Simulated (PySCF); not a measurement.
Gas-phase reaction: 4 CH₄ + 4 C₄H₆ (butadiene) = 5 C₄H₈ (1-butene)

Energies from PySCF, thermal terms from the rigid-rotor harmonic-oscillator model, ideal gas at 1 bar. Table values come from the NASA 1993 polynomials. † marks an energy on the PBE0/def2-TZVP geometry and frequencies; other levels use their own. All species are closed-shell singlets.

Levels: a) PBE0/def2-TZVP; b) PBE0/def2-SVP†; c) LDA/def2-TZVP†.

Order the levels by the distance of their ΔH°(298 K) from the table for this reaction, closest first.

a (-24 kJ), b (-65 kJ), c (-115 kJ)

The table gives -144 kJ. The order holds for this reaction alone, and for the 1993 entries, some of which have been revised since.
